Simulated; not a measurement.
**How the elastic constant C66 of corundum (α-Al2O3) moves with the method**

No measured value is used here.

```csv
level (code),value (GPa),cell (Å³/atom)
LDA,165,8.32
PBE,150,8.76
PBEsol,?,8.56
r²SCAN,168,8.49
HSE06,167,8.46
```

**Question.** What belongs in the gaps?

**Answer.** 
- PBEsol, value (GPa): 155

Each level is taken at its own relaxed cell. Cutoffs differ between the levels. The program's density-functional and Hartree–Fock values are scalar-relativistic unless marked +SOC, with PAW data made under PBE.
